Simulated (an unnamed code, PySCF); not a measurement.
Molecule: sum formula SiHF, net charge 0, singlet state. SMILES: F[SiH]
Geometry: optimised at B3LYP-D3(BJ)/def2-TZVP (unnamed code).
Unstable Hartree-Fock reference: F[SiH].

Wanted: enthalpy of formation at 298 K (from the atomisation energy, B3LYP-D3(BJ)/def2-TZVP harmonic zero-point and thermal terms from PySCF, and the atoms' enthalpies of formation in the G2/97 table, which holds older values for B and Si; no spin-orbit terms, and no core term in the frozen-core levels), in kcal/mol. Valence correlation only, unless marked. UHF or UKS for open shells. Spin-orbit coupling is left out. Non-relativistic. The coupled-cluster limit lacks core correlation, which all-electron functionals hold. CBS(X,Y): correlation extrapolated as X^-3; Hartree-Fock from the larger set (for Q and 5 zeta extrapolated as (X+1)exp(-9√X)).

| level | program | enthalpy of formation at 298 K (kcal/mol) |
|---|---|---|
| r2SCAN/def2-TZVPD | unnamed code | -33.0 |
| B3LYP-D3(BJ)/def2-TZVPD | unnamed code + dftd3 | -36.5 |

Predict the CCSD(T)/CBS(cc-pV(Q+d)Z,cc-pV(5+d)Z) result (unnamed code).

-38.8 kcal/mol
